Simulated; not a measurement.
Input file for the program: R-wB97M-V/def2-TZVPPD on H2O (SMILES O) with ghost functions. Files ending in .json are basis or fitting sets from the Basis Set Exchange.

Input:
```yaml
crystal:
  periodic: [false, false, false]
  atoms:
    - {symbol: O, position_ang: [-0.12077657, 0.16146854, -0.88120611]}
    - {symbol: H, position_ang: [0.02235168, 0.11252110, 0.07554706]}
    - {symbol: H, position_ang: [-1.04094350, 0.42390226, -0.97768318]}
basis:
  gaussian:
    orbitals: def2-TZVPPD.json
    ghost_atoms:
      - {symbol: C, position_ang: [0.83021832, -0.15009012, 4.63601023]}
      - {symbol: C, position_ang: [0.46010327, -0.03539093, 3.23570329]}
      - {symbol: N, position_ang: [0.17010732, 0.05454758, 2.12883207]}
      - {symbol: H, position_ang: [1.23913666, -1.14113514, 4.83354770]}
      - {symbol: H, position_ang: [1.58238751, 0.59850805, 4.88551818]}
      - {symbol: H, position_ang: [-0.04455499, 0.00359015, 5.26811276]}
hamiltonian:
  xc: {name: wB97M-V}
scf: {lower_state_search: off}
```

**Question.** Give the final energy of this run.

**Answer.** -76.4363 hartree.

**Question.** How many basis functions does it have, and what does it roughly cost on one machine?

**Answer.** 236 functions; around 5 core-seconds (rough).
